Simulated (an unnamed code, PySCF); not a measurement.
Stretching the C2–S3 bond in COS (SMILES O=C=S) (multiplicity 1 held, fragments rigid). Energies count from the point at 1.562 Å.
Geometry at that point (charge 0, multiplicity 1):
```
atom   x (Å)   y (Å)    z (Å)
----  ------  ------  -------
O     0.0000  0.0000  -1.6805
C     0.0000  0.0000  -0.5250
S     0.0000  0.0000   1.0371
```

Restricted levels (R-, RO-) in cc, def2 and unpolarised 6-31G sets keep to the state of the molecule at rest. Unrestricted levels (U-) break spin symmetry where that is lower. Active spaces are followed from a long bond inwards. Curves can end on different states.

Frozen-core correlation. Rows in 6-31G* carry no dispersion term and start afresh at each structure (6-31G* with six Cartesian d functions).

Programs: unnamed code (Gaussian basis) for Hartree–Fock, density functionals and correlated methods; PySCF for 6-31G* rows. Values without a source in brackets are computed.

```
level                                 energy at R = 4.999 Å (eV)
------------------------------------  --------------------------
R-HF/6-31G*                                                3.612
U-r2SCAN/cc-pV(T+d)Z                                       4.158
R-wB97X-V/cc-pV(T+d)Z                                      4.968
R-MP2/cc-pV(T+d)Z                                          5.237
U-MP2/cc-pV(T+d)Z                                          4.053
U-SCS-MP2/cc-pV(T+d)Z                                      3.720
R-CCSD/cc-pV(T+d)Z                                         4.269
R-CCSD(T)/cc-pV(T+d)Z                                      4.395
SC-NEVPT2 on CASSCF(6,5)/cc-pV(T+d)Z                  (withheld)
```

At this distance R-CCSD and R-CCSD(T) end too high to be read as the bond's true dissociation energy: their closed-shell reference leads to CO and an excited singlet S atom, which one determinant describes poorly, whereas the ground-state fragments are CO and triplet S.

Problem. Some entries are withheld; supply them.

Solution. 
- SC-NEVPT2 on CASSCF(6,5)/cc-pV(T+d)Z, energy at R = 4.999 Å (eV): 4.521

Doubts at one or more of the structures used: a restricted determinant that unrestricted orbitals would lower (R-HF/6-31G*, R-wB97X-V/cc-pV(T+d)Z, R-MP2/cc-pV(T+d)Z, R-CCSD/cc-pV(T+d)Z, R-CCSD(T)/cc-pV(T+d)Z); a spin-contaminated determinant (U-r2SCAN/cc-pV(T+d)Z, U-MP2/cc-pV(T+d)Z, U-SCS-MP2/cc-pV(T+d)Z).

The unnamed code is a first-principles code.
